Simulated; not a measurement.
# Surface energy of the (11-20) face (lowest termination tried) of wurtzite CdS at several levels of theory

No measured value is used here.

Put these levels in order of the surface energy of the (11-20) face (lowest termination tried) that they give for wurtzite CdS, smallest first: PBE, PBEsol, r²SCAN.

PBE (0.32 J/m²), PBEsol (0.40 J/m²), r²SCAN (0.43 J/m²)

Computed faces are unreconstructed. Each level is taken at its own relaxed cell. The program's density-functional and Hartree–Fock values are scalar-relativistic unless marked +SOC, with PAW data made under PBE.
